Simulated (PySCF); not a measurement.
All of these have the formula C4H6O. Computed, not measured: TDDFT PBE0/def2-SVPD, vertical, gas phase, core orbitals frozen in the response in PySCF 2.14.0, density-fitted response routines. Geometries: PBE0-D3(BJ)/def2-SVP; one conformer of each isolated species. Triplets are in the Tamm–Dancoff approximation.

A. `O=CC1CC1`
B. `C1=CCOC1`
C. `COC1C=C1`
D. `C=CCC=O`

Lowest singlet levels (six at most, fewer where fewer were computed) with oscillator strengths:

1. 208 nm (f 0.084); 194 nm (f 0.005); 173 nm (f 0.000); 168 nm (f 0.036); 163 nm (f 0.008); 159 nm (f 0.186); T1 4.20 eV
2. 221 nm (f 0.002); 189 nm (f 0.014); 175 nm (f 0.022); 174 nm (f 0.054); 161 nm (f 0.019); 160 nm (f 0.025); T1 4.47 eV
3. 284 nm (f 0.001); 211 nm (f 0.013); 193 nm (f 0.042); 175 nm (f 0.023); 165 nm (f 0.037); 164 nm (f 0.375); T1 3.73 eV
4. 279 nm (f 0.000); 174 nm (f 0.108); 168 nm (f 0.002); 167 nm (f 0.023); 166 nm (f 0.200); 158 nm (f 0.019); T1 3.81 eV

Question: Which spectrum belongs to which structure?

Answer: 1 = B, 2 = C, 3 = D, 4 = A.
- A: S1 at 4.44 eV, HOMO→LUMO (98%); S1 has the pattern of n→π* at C=O; HOMO -7.46 and LUMO -0.70 eV; point group Cs, 1 of its 6 listed states under f = 0.0005.
- B: S1 at 5.95 eV, HOMO→LUMO (91%), HOMO-1→LUMO (8%); Löwdin shares by element: HOMO carbon 39% or more, oxygen 25% (atoms not listed hold the other 36%); LUMO carbon 74% or more, hydrogen 6% or more (atoms not listed hold the other 20%); HOMO -6.77 and LUMO 0.22 eV; point group C2v, 1 of its 6 listed states under f = 0.0005.
- C: S1 at 5.61 eV, HOMO→LUMO (95%); Löwdin shares by element: HOMO oxygen 52%, carbon 31% or more (atoms not listed hold the other 17%); LUMO carbon 76% or more, hydrogen 15% or more; HOMO -7.29 and LUMO -0.14 eV.
- D: S1 at 4.37 eV, HOMO→LUMO (76%), HOMO-1→LUMO (22%); Löwdin shares by element: HOMO carbon 40% or more, oxygen 36% (atoms not listed hold the other 24%); LUMO carbon 51% or more, oxygen 35%, hydrogen 6% or more; HOMO -7.48 and LUMO -0.83 eV.
A and D have S1 within 0.07 eV of each other; their strongest listed levels stand at 7.45 eV (f 0.200) and 7.58 eV (f 0.375).

Cost: 4 timed runs behind this (TDDFT PBE0/def2-SVPD; inputs of 11 atoms) took 17 to 65 s of wall time each, on one thread of Intel Xeon Platinum 8375C (where recorded). Some hosts were shared, so the times are rough.
